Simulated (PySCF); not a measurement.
An unknown shows these calculated signals:

1H NMR (600 MHz, computed): δ 4.47 (sept, J = 6.9 Hz, 1H), 1.56 (d, J = 6.9 Hz, 6H).

13C{1H} NMR (computed): δ 77.9 (CH), 24.3 (CH3).

All values are calculated (PySCF 2.14.0 with density-fitted response routines): coordinates at the GFN2-xTB level, B3LYP/pcJ-1 coupling constants (spin–dipole term only in couplings to heteroatoms), NMR shieldings at PBE0/pcSseg-1/GIAO. Fast rotation and ring inversion assumed for equivalent nuclei, no solvent model, non-relativistic, a single conformation.

Chemical shifts δ = σref − σ; 1H and 13C vs TMS, all at this level.

**Question.** Which of these does the molecule contain: an ester, an amide, a (CH3)2CH unit, a heteroaromatic ring?

**Answer.** 
- An ester: no.
- An amide: no.
- A (CH3)2CH unit: yes (δC 24.3, 77.9; δH 1.56 (d), 4.47 (sept)).
- A heteroaromatic ring: no.

The data belong to SMILES CC(C)[N+](=O)[O-], C3H7NO2; they needn't prove each group on their own.

Carbon signals by region: 1 at 50–100 ppm, 1 below 50 ppm.

Multiplet labels drop couplings under 1 Hz and merge nearly equal ones. Unscaled 3J(H,H) at this level run about 10 % above measured values. Shifts are as computed. Against solution values, carbons near 30 ppm lie about +3 ppm off and those near 130 ppm about +5 ppm. Of 1211 compounds with measured shifts, 218 miss one by over three times the rms of a fit or turn the order of signals round; such compounds aren't used in these exercises.

Wall time of the runs with 13 atoms in the input: PBE0/pcSseg-1 NMR shielding, 14 s; B3LYP/pcJ-1 indirect spin-spin coupling, 39 s. They ran on one thread (processor not recorded). Each time covers all that its run computed.
